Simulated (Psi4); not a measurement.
Pair of molecules: HCl (SMILES Cl) (first 2 atoms) with HCl (SMILES Cl); geometry from B3LYP-D3(BJ)/def2-TZVP, rigid monomers moved along the line of their centres of mass till Cl1···H4 is 2.24 Å.
(charge 0, multiplicity 1):
| atom | x (Å) | y (Å) | z (Å) |
|---|---|---|---|
| Cl | -0.1630 | 0.3794 | -0.1016 |
| H | 0.9635 | -0.2287 | -0.1961 |
| Cl | 0.3451 | 0.1519 | 3.3537 |
| H | -0.0280 | 0.3372 | 2.1348 |

The numbers are results of Psi4 1.11 with SAPT0/jun-cc-pV(D+d)Z, not measurements.

Task: Give the four SAPT terms and the total, and say what mostly holds the pair together.

Result: electrostatics -212.9, exchange 411.9, induction -121.5, dispersion -81.6, total -4.0 meV; the largest attraction is electrostatics.
